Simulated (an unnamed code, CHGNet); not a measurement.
# Rock-salt PbS, enthalpy of formation

Reference value: -0.510 eV/atom (measured, 298 K, copied from a table, unchecked, not corrected to a static lattice; as tabulated in NASA TM-4513).

```json
[
 {"level (code)": "CHGNet-r²SCAN", "value (eV/atom)": "-0.655"},
 {"level (code)": "LDA (unnamed code)", "value (eV/atom)": "-0.553"},
 {"level (code)": "PBE (unnamed code)", "value (eV/atom)": "-0.548"},
 {"level (code)": "PBE-D3(BJ) (unnamed code)", "value (eV/atom)": "?"},
 {"level (code)": "PBE-D4 (unnamed code)", "value (eV/atom)": "?"},
 {"level (code)": "rVV10 (unnamed code)", "value (eV/atom)": "-0.623"}
]
```

What belongs in the gaps?


- PBE-D3(BJ) (unnamed code), value (eV/atom): -0.591
- PBE-D4 (unnamed code), value (eV/atom): -0.602

Differences against the reference: CHGNet-r²SCAN -0.145 eV/atom, LDA -0.043 eV/atom, PBE -0.038 eV/atom, PBE-D3(BJ) -0.081 eV/atom, PBE-D4 -0.092 eV/atom, rVV10 -0.113 eV/atom.

Once the reference is moved by up to 0.030 eV/atom (a margin picked here for doubts on the reference and the settings, and for temperature and zero-point motion) and values within 0.010 eV/atom count as equal, the nearest can be PBE (-0.038 eV/atom) or LDA (-0.043 eV/atom). Among them CHGNet-r²SCAN (-0.145 eV/atom) misses by most. Within 0.2 eV/atom: CHGNet-r²SCAN, LDA, PBE, PBE-D3(BJ), PBE-D4, rVV10. All 6 levels lie below the reference.

The reference isn't brought to a static lattice, while the calculations are for one, so the differences are not the levels' errors alone.  Density-functional levels without +SOC have no spin–orbit coupling, which shifts binding energies of heavy elements. PBE-D3(BJ), PBE-D4: a distance lies near a switch of the dispersion term, which can move the cell. Each level is taken at its own relaxed cell. The unnamed code's density-functional and Hartree–Fock values are scalar-relativistic unless marked +SOC, with PAW data made under PBE.

Machine-learned potentials (CHGNet-r²SCAN) are trained on DFT data: a solid inside that data is no test of them.

Differences are worked out from the printed values.
